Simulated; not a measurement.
An input meant for Li2O⁻ (charge -1, doublet).

```yaml
crystal:
  periodic: [true, true, true]
  atoms:
    - {symbol: Li, position_ang: [1.375128, 0.529166, 0.299622]}
    - {symbol: Li, position_ang: [-1.261386, -0.813978, 0.084147]}
    - {symbol: O, position_ang: [-0.113741, 0.284811, -0.383768]}
basis:
  gaussian: {orbitals: aug-cc-pVDZ}
total_charge: -1
magnetization: {spin_polarized: true, initial_magnetization: 1}
hamiltonian: {xc: {name: SPW92}}
scf: {lower_state_search: full}
output: {forces: true}
```

```sh
$ dft run in.yaml --threads 4 --pin off --events-out ev --progress --plain --max-ram 3916MiB
```

Predict how the program answers.

The input was rejected before any iteration. The species is marked periodic without a cell.
```
Error: YAML parse error: error: line 2 column 3: crystal: missing field `lattice` (a structure is typed as `lattice` and `atoms`, a molecule's as `atoms` in Å alone, or read from a run's directory, `checkpoint`)
 --> <input>:2:3
1 | crystal:
2 |   periodic: [true, true, true]
3 |   atoms:
4 |     - {symbol: Li, position_ang: [1.375128, 0.529166, 0.299622]}
```

The run behind this (3 atoms in its input) lasted 0.05 s of wall time on 4 threads of Intel Xeon at 2.5 GHz. The host was shared with other jobs. The program was a development build.
